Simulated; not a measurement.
Li₃H⁻. Charge -1, multiplicity 2. Geometry relaxed at PBE0-D4/def2-TZVPD.

Cartesian coordinates in Å:
```
Li -0.517 -2.060 1.047
Li -1.133 0.814 0.108
Li 1.313 -0.096 -0.473
H 0.337 1.343 -0.683
```

The structure comes from a short search, and lower isomers may exist.

(1) Estimate the harmonic wavenumbers at UKS PBE0-D4/def2-TZVPD (unscaled). Is this a minimum?

Results:

(1) 123, 236, 322, 352, 903, 1016 cm⁻¹. Yes, no mode is imaginary beyond noise. Zero-point energy 17.7 kJ/mol. It took 8.5 s on 4 threads of Arm Neoverse V1 on a shared host.
